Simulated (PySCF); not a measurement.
PySCF input:

```python
from pyscf import gto, scf, dft

mol = gto.M(
    atom='''
    C    -0.00000000   -0.00000000   -0.62581265
    N     0.00000000    0.00000000    0.53641084
    ''',
    basis='def2-tzvpd',
    charge=0,
    spin=1,
    symmetry='C2v',
    verbose=4,
)

mf = dft.UKS(mol, xc='m06l').density_fit(auxbasis='def2-universal-jkfit')
mf.grids.level = 4
mf.conv_tol = 1e-9
mf.max_cycle = 100
mf.max_memory = 1500
mf.kernel()
if not mf.converged:
    mf = mf.newton()
    mf.kernel(mf.make_rdm1())
mf.analyze()
```

### Question
Predict the final energy.

### Answer
-92.74244 Eh (M06-L/def2-TZVPD).
